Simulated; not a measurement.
Reaction (atomization): `ClC1CO1` → 2 C• + Cl• + 3 H• + O•

Isolated molecules relaxed with PBE0-D4/def2-TZVP; ΔE leaves out vibrations. CCSD(T)/CBS adds triple-zeta CCSD(T) − MP2 to the extrapolated MP2 energy (def2 sets, frozen cores). This one scheme is used for every species, atoms too. DFT in def2-TZVPP. B3LYP here is the variant with VWN-RPA as its local correlation; programs differ in this. No spin–orbit coupling; open shells (•) take unrestricted orbitals. Spin–orbit coupling would lower the free atoms: a little for C, Cl, O.

`ClC1CO1`:

Cartesian coordinates in Å:
```
Cl 1.545 -1.212 -0.781
C 0.147 -0.640 0.114
C -0.248 0.755 0.038
O -0.972 -0.288 -0.621
H -0.018 -1.248 0.997
H 0.309 1.413 -0.621
H -0.763 1.220 0.874
```

```csv
level,ΔE (kJ/mol),difference from CCSD(T)/CBS
B3LYP-D4,2629.9,-9.5
B2PLYP,2610.0,-29.4
PBE-QIDH,2640.1,0.7
r2SCAN,2662.4,23.0
B3LYP,2611.4,-28.0
LC-ωPBE,2656.8,17.4
CCSD(T)/def2-SVP,2492.1,-147.3
MP2/def2-TZVPP,2647.2,7.8
SCS-MP2/def2-TZVPP,2607.5,-31.9
CCSD/def2-TZVPP,2507.2,-132.2
CCSD(T)/CBS,2639.4,0
```

Largest T1 diagnostic among the species: 0.011.

In def2-TZVPP, CCSD(T) changes the Hartree–Fock value by +760.2 kJ/mol (the triples alone add +56.2 kJ/mol) and MP2 changes it by +844.0 kJ/mol; breaking electron pairs costs correlation energy, which Hartree–Fock lacks. The D4 term adds +18.5 kJ/mol with B3LYP and +9.4 kJ/mol with PBE0; it sums over pairs of atoms, weighted by their polarisabilities, and B3LYP, whose exchange is more repulsive, gets the larger term.

For atomizations the MP2-based limit and the directly extrapolated one differ by several kJ/mol either way, and by 10 to 25 for some Ge, Se and Sn compounds, so smaller differences from it don't rank the levels.

Wall times of runs on species here (7 atoms): CCSD(T)/def2-SVP single point, 1.1 s; LC-wPBE/def2-TZVPP single point, 1.2 s; PBE0-D4/def2-TZVPP single point, 1.5 s; PBE0-D4/def2-TZVP relaxation, 11 s; CCSD(T)/def2-TZVPP single point, 25 s; PBE0-D4/def2-TZVP vibrational analysis, 45 s. They ran on 4 threads (processor not recorded). The program was a development build.
